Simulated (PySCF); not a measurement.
# C₄H₇S−: runs on many settings, part 2 of 2

PySCF 2.14.0. Atoms count from 0. Earlier steps stand in the parts before.

### 5 J couplings: KT2/IGLO-II

Job settings and geometry (Å):

```
{"job": {"kind": "j", "xc": "KT2", "basis": "IGLO-II", "scf": {"conv": 1e-07}}, "charge": -1, "multiplicity": 1}
C     -1.568423    -0.110595     0.454142
C     -0.437268     0.446552    -0.414091
C      0.748532    -0.464289    -0.463691
C      1.958686    -0.141369     0.022636
S      2.421066     1.322254     0.767924
H     -1.221076    -0.239554     1.477304
H     -1.895998    -1.081539     0.079577
H     -2.427436     0.563126     0.459869
H     -0.830824     0.627008    -1.426082
H     -0.100432     1.400455    -0.002952
H      0.595117    -1.441067    -0.918424
H      2.759256    -0.881666    -0.062238
```

Method: KT2/IGLO-II indirect spin-spin coupling, non-relativistic, gas phase.

What it wrote:

```text
final grid: 94184 points
cycle   1  E = -560.6484999224  dE =  3.257e-01  |g| = 6.603e-01  |ddm| = 2.733e+00
cycle   2  E = -560.4749896425  dE =  1.735e-01  |g| = 1.009e+00  |ddm| = 3.863e+00
cycle   3  E = -560.7843651890  dE = -3.094e-01  |g| = 1.065e-01  |ddm| = 3.041e+00
cycle   4  E = -560.7847216289  dE = -3.564e-04  |g| = 1.048e-01  |ddm| = 2.894e-01
cycle   5  E = -560.7878415612  dE = -3.120e-03  |g| = 2.750e-02  |ddm| = 1.432e-01
cycle   6  E = -560.7880050367  dE = -1.635e-04  |g| = 1.105e-02  |ddm| = 4.307e-02
cycle   7  E = -560.7880399794  dE = -3.494e-05  |g| = 3.432e-03  |ddm| = 2.039e-02
cycle   8  E = -560.7880433007  dE = -3.321e-06  |g| = 7.892e-04  |ddm| = 5.270e-03
cycle   9  E = -560.7880434380  dE = -1.373e-07  |g| = 1.785e-04  |ddm| = 1.170e-03
cycle  10  E = -560.7880434478  dE = -9.797e-09  |g| = 4.284e-05  |ddm| = 4.347e-04
converged SCF energy = -560.7880434478

Indirect spin-spin couplings (Hz)
  i      j    bonds     total        FC       PSO       DSO        SD
  0 C    1 C    1     21.133    21.122    -0.168     0.179         -
  0 C    2 C    2     -1.959    -1.714    -0.261     0.016         -
  0 C    3 C    3      2.451     2.389     0.099    -0.036         -
  0 C    5 H    1    122.693   121.206     0.829     0.658         -
  0 C    6 H    1    116.351   114.639     1.054     0.658         -
  0 C    7 H    1    108.759   106.984     1.138     0.638         -
  0 C    8 H    2     -2.603    -2.559     0.141    -0.185         -
  0 C    9 H    2     -3.284    -3.274     0.141    -0.151         -
  0 C   10 H    3      2.347     2.326     0.078    -0.058         -
  0 C   11 H    4     -2.070    -2.065     0.263    -0.268         -
  1 C    2 C    1     40.246    41.245    -1.228     0.229         -
  1 C    3 C    2      2.617     2.792    -0.170    -0.006         -
  1 C    4 S    3      1.473     1.835    -0.363     0.001         -
  1 C    5 H    2     -3.984    -4.083     0.234    -0.135         -
  1 C    6 H    2     -4.446    -4.511     0.227    -0.162         -
  1 C    7 H    2     -2.711    -2.730     0.198    -0.179         -
  1 C    8 H    1    112.496   110.618     0.963     0.915         -
  1 C    9 H    1    124.942   123.643     0.332     0.968         -
  1 C   10 H    2      6.074     6.237     0.052    -0.215         -
  1 C   11 H    3      7.483     7.559     0.365    -0.441         -
  2 C    3 C    1     63.334    69.790    -6.683     0.227         -
  2 C    4 S    2     -2.768    -0.633    -2.121    -0.014         -
  2 C    5 H    3      1.748     1.760    -0.091     0.079         -
  2 C    6 H    3      2.606     2.570    -0.039     0.076         -
  2 C    7 H    3      9.929    10.061     0.261    -0.393         -
  2 C    8 H    2     -4.812    -4.742     0.017    -0.087         -
  2 C    9 H    2     -5.180    -5.153    -0.022    -0.005         -
  2 C   10 H    1    140.184   137.892     1.306     0.986         -
  2 C   11 H    2      8.953    10.088    -0.816    -0.319         -
  3 C    4 S    1    -30.786   -26.152    -4.668     0.034         -
  3 C    5 H    4     -0.245    -0.234    -0.042     0.031         -
  3 C    6 H    4     -0.271    -0.279     0.205    -0.197         -
  3 C    7 H    4      0.354     0.361     0.280    -0.287         -
  3 C    8 H    3      4.822     4.916     0.214    -0.308         -
  3 C    9 H    3      6.531     6.864    -0.509     0.176         -
  3 C   10 H    2      5.314     6.630    -0.990    -0.327         -
  3 C   11 H    1    141.523   140.398     0.099     1.026         -
  4 S    8 H    4     -0.167     0.041    -0.144    -0.064         -
  4 S    9 H    4     -0.517    -0.568    -0.046     0.097         -
  4 S   10 H    3      0.444     1.424    -0.844    -0.136         -
  4 S   11 H    2      3.934     4.696    -0.673    -0.090         -
  5 H    6 H    2    -13.859   -13.870     2.520    -2.509         -
  5 H    7 H    2    -13.342   -13.325     2.594    -2.611         -
  5 H    8 H    3     15.378    15.540     2.628    -2.790         -
  5 H    9 H    3      4.705     4.722     0.166    -0.183         -
  5 H   10 H    4     -0.342    -0.263     0.573    -0.652         -
  6 H    7 H    2    -12.874   -12.892     2.623    -2.605         -
  6 H    8 H    3      3.906     3.993     0.473    -0.560         -
  6 H    9 H    3     15.895    16.025     2.576    -2.706         -
  6 H   10 H    4     -0.352    -0.422    -0.887     0.958         -
  7 H    8 H    3      3.251     3.338     0.307    -0.394         -
  7 H    9 H    3      3.138     3.199     0.349    -0.410         -
  7 H   10 H    4     -0.660    -0.552     1.406    -1.514         -
  7 H   11 H    5      0.346     0.457     1.201    -1.312         -
  8 H    9 H    2    -14.038   -14.126     2.002    -1.913         -
  8 H   10 H    3      3.789     3.851     0.464    -0.526         -
  8 H   11 H    4     -2.059    -1.923     1.415    -1.552         -
  9 H   10 H    3      9.938    10.069     2.576    -2.708         -
  9 H   11 H    4     -0.898    -0.604     1.450    -1.744         -
 10 H   11 H    3      8.803     9.082    -0.141    -0.138         -
```

It took 10 s on 1 thread of Arm Neoverse V2, shared host; peak memory 0.52 GiB.

Key values: J(C3,H11) 141.5 Hz, J(C2,H10) 140.2 Hz, J(C1,H8) 118.7 Hz (means over like pairs).

### 6 Shielding tensors: PBE0/pcSseg-1

Settings changed since step 5:

```diff
@@ -1,2 +1,2 @@
-{"job": {"kind": "j", "xc": "KT2", "basis": "IGLO-II", "scf": {"conv": 1e-07}}, "charge": -1, "multiplicity": 1}
+{"job": {"kind": "nmr", "xc": "PBE0", "basis": "pcSseg-1", "pop": true, "scf": {"aux": "sto-3g", "max_cycle": 86}}, "charge": -1, "multiplicity": 1}
 C     -1.568423    -0.110595     0.454142
```

Level: GIAO PBE0/pcSseg-1 NMR shielding, non-relativistic, gas phase.

What it wrote:

```text
final grid: 94184 points
cycle   1  E = -557.6076546022  dE =  8.872e-02  |g| = 4.163e-01  |ddm| = 3.219e+00
cycle   2  E = -557.6469160683  dE = -3.926e-02  |g| = 2.681e-01  |ddm| = 1.089e+00
cycle   3  E = -557.6676832334  dE = -2.077e-02  |g| = 1.367e-01  |ddm| = 7.830e-01
cycle   4  E = -557.6728652275  dE = -5.182e-03  |g| = 4.544e-02  |ddm| = 2.254e-01
cycle   5  E = -557.6733924593  dE = -5.272e-04  |g| = 1.331e-02  |ddm| = 6.572e-02
cycle   6  E = -557.6734386837  dE = -4.622e-05  |g| = 5.891e-03  |ddm| = 1.955e-02
cycle   7  E = -557.6734483999  dE = -9.716e-06  |g| = 9.502e-04  |ddm| = 9.250e-03
cycle   8  E = -557.6734487685  dE = -3.686e-07  |g| = 3.142e-04  |ddm| = 1.939e-03
cycle   9  E = -557.6734488092  dE = -4.077e-08  |g| = 8.116e-05  |ddm| = 8.152e-04
cycle  10  E = -557.6734488121  dE = -2.898e-09  |g| = 2.638e-05  |ddm| = 2.472e-04
cycle  11  E = -557.6734488123  dE = -2.055e-10  |g| = 4.907e-06  |ddm| = 4.268e-05
converged SCF energy = -557.6734488123

GIAO shielding tensors (ppm)
atom      isotropic    diamagn.    paramagn.     s11        s22        s33       span
  0 C      161.945     243.683     -81.738    155.415    158.375    172.046     16.631
  1 C      167.283     244.047     -76.764    157.526    170.612    173.711     16.185
  2 C      128.066     256.556    -128.491     59.035    160.538    164.624    105.589
  3 C       91.883     252.965    -161.081      8.083    111.067    156.500    148.417
  4 S      666.741    1053.915    -387.174    485.342    742.744    772.137    286.795
  5 H       35.161      36.414      -1.254     32.238     34.335     38.909      6.671
  6 H       35.616      36.396      -0.781     32.569     34.224     40.054      7.485
  7 H       35.189      34.438       0.751     32.032     32.674     40.861      8.829
  8 H       34.927      35.841      -0.915     30.304     33.489     40.988     10.684
  9 H       31.862      34.700      -2.838     26.655     31.967     36.964     10.309
 10 H       32.859      39.588      -6.729     29.934     32.004     36.639      6.706
 11 H       29.527      35.579      -6.052     25.299     29.061     34.220      8.921
```

It took 5.9 s on 1 thread of Arm Neoverse V2, shared host; peak memory 0.53 GiB.

It converged, yet the result is unsound: the fitting basis sto-3g is not made for Coulomb and exchange fitting here.

### 7 Run by run: spin-spin couplings

Couplings (Hz), each a mean over the pairs like the one named, with basis size and wall time:

```
          run  C3–H11  C2–H10  C1–H8  C0–H5  C2–C3  C1–C2  C3–S4  functions  time
PW91/IGLO-III   132.1   130.3  110.6  108.5   65.4   41.5  -30.5        254  26 s
  KT2/IGLO-II   141.5   140.2  118.7  115.9   63.3   40.2  -30.8        165  10 s
```

### 8 Outcome

This closing draws on all 2 parts.

| quantity | value |
| --- | --- |
| lowest singlet (B97-2/def2-SVPD) | 3.44 eV (360 nm), f = 0.042 |
| largest coupling of the table (PW91/IGLO-III) | 1J(C,H) C3–H11, 132.1 Hz |
| range of J(C3,H11), mean over like pairs | 132.1 to 141.5 Hz |
| property runs in this session | 5, of which 1 failed and 1 gave unsound results |

What this shows: Single values in the summary come from the first run of each kind that ended normally (B97-2/def2-SVPD; PW91/IGLO-III), which need not be the best level. The lowest singlet, at 3.44 eV, is HOMO→LUMO 0.97 and is weak. The lowest singlet lies above −ε(HOMO); no detachment energy was computed, so the anion's states may not be bound. In the run at PW91/IGLO-III, the largest coupling of the table is C3–H11, 132.1 Hz, of which the Fermi-contact term gives 130.9 Hz. Couplings across rotatable bonds belong to this one conformer; where others are populated, the observed values are averages. The coupling C3–H11, as a mean over pairs of its kind, runs from 132.1 Hz (PW91/IGLO-III) to 141.5 Hz (KT2/IGLO-II). At B97-2/def2-SVPD the HOMO lies above zero (+0.06 eV), as often for anions in the gas phase: self-interaction error lifts it, or the electron is held by the finite basis alone; counter-ions and solvent are missing.
